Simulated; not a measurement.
**Counterpoise correction, worked out**

The pair of C2H2 (SMILES C#C, atoms 1–4) and Cl2 (SMILES ClCl, atoms 5–6), both closed shells, in one local arrangement (a lower one may exist), relaxed at PBE0-D4/def2-TZVP:

```xyz
6
angstrom
C 0.0153 0.0867 -0.9072
C -0.3057 0.3413 -2.0321
H 0.2990 -0.1381 0.0948
H -0.5905 0.5664 -3.0330
Cl -0.6073 -0.0730 3.1610
Cl 1.1892 -0.7834 2.7167
```

Computed with an electronic-structure code (basis: def2-TZVPPD); correlated methods freeze the cores.

CCSD(T) total energies in eV:

| system | geometry | basis functions | energy |
| --- | --- | --- | --- |
| pair | pair | all | -27119.13590 |
| C2H2 | as in the pair | all (partner as ghosts) | -2100.44571 |
| Cl2 | as in the pair | all (partner as ghosts) | -25018.66199 |
| C2H2 | as in the pair | its own | -2100.44246 |
| Cl2 | as in the pair | its own | -25018.63942 |
| C2H2 | free (PBE0-D4 minimum) | its own | -2100.44218 |
| Cl2 | free (PBE0-D4 minimum) | its own | -25018.63942 |

(1) Work out the interaction energy with and without the counterpoise correction, the superposition error, and the binding energy from the relaxed fragments.

The T1 diagnostic stays at or below 0.014.

Answers

(1) Without correction: -27119.13590 − (-2100.44246) − (-25018.63942) = -0.05402 eV.
With correction (each fragment in the whole basis): -27119.13590 − (-2100.44571) − (-25018.66199) = -0.02820 eV = -0.65 kcal/mol.
The superposition error is the difference, 0.02582 eV, 48 % of the uncorrected value: each fragment borrows its partner's functions.
Deformation from the free shapes: -0.00028 eV for C2H2 and 0.00000 eV for Cl2 (a small negative value is possible, since the free shapes are minima of another method).
Binding energy from relaxed fragments: -0.02820 + (-0.00028) + 0.00000 = -0.02848 eV = -0.66 kcal/mol (electronic, without zero-point energy; negative means bound). For comparison, the corrected interaction energy by CCSD(T) at an estimated basis limit (MP2 extrapolated from triple and quadruple zeta, plus CCSD(T) − MP2 in triple zeta) is -0.037 eV; triple zeta with the correction binds less.

For scale, one of the runs: CCSD(T)/def2-TZVPPD, 210 basis functions, launched by `dft run in.yaml --threads 4 --pin off --events-out ev --progress --plain --max-ram 9574MiB`. The run took 44 s on 4 CPU threads of an Intel Xeon Platinum 8375C (shared host), with 2.8 GiB of host memory at its peak.
